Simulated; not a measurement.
**Ligand exchange: C4H10S + BH(SH)2 → C3H8S2 + BH(CH3)(SH)**

Species: C4H10S (1-butanethiol) `CCCCS`, singlet; BH(SH)2, singlet; C3H8S2 (1,3-propanedithiol) `SCCCS`, singlet; BH(CH3)(SH), singlet. The partners trade CH3 for SH: C–CH3 and B–SH bonds give way to C–SH and B–CH3.

Shapes, held fixed at every level: PBE0-D4/def2-TZVP. Flexible molecules stand in one conformer, not always the lowest. Programs: an electronic-structure code. The zero-point and thermal change to 298 K, harmonic and unscaled (PBE0-D4/def2-TZVP), is -4.2 kJ/mol.

Problem. Estimate ΔH(298 K) of this reaction.

Solution. The highest level, CCSD(T)/CBS estimate, gives ΔH(298 K) = +72.7 kJ/mol; the levels span +71.1 to +87.0. The column of differences is taken from that level and isn't an error. No measured value is set beside it here. The CBS estimate extrapolates MP2 from def2-TZVPP and def2-QZVPP and adds CCSD(T) − MP2 in the triple-zeta set, cores frozen.

```csv
level,kind,ΔH(298 K) (kJ/mol),less CCSD(T)/CBS estimate
HF/def2-SVP,Hartree–Fock,+80.5,+7.8
B3LYP-D4/def2-TZVPP,global hybrid,+71.3,-1.4
PBE0-D4/def2-TZVPP,global hybrid,+73.7,+1.0
wB97X-V/def2-TZVPP,range-separated hybrid,+71.1,-1.6
B2PLYP/def2-TZVPP,double hybrid,+74.0,+1.3
MP2/def2-SVP,perturbation theory,+87.0,+14.3
CCSD/def2-TZVPP,coupled cluster or CI,+74.0,+1.3
CCSD(T)/CBS estimate,coupled cluster or CI,+72.7,0.0
```

Run times: 28 of the runs behind this (inputs of 6 to 15 atoms) needed 0.95 s to 18 min of wall time each (median 5.1 s), on 2 to 4 threads of Arm Neoverse V1 or Intel Xeon 6975P-C (where recorded). Some hosts were shared, so the times are rough. The program was a development build.
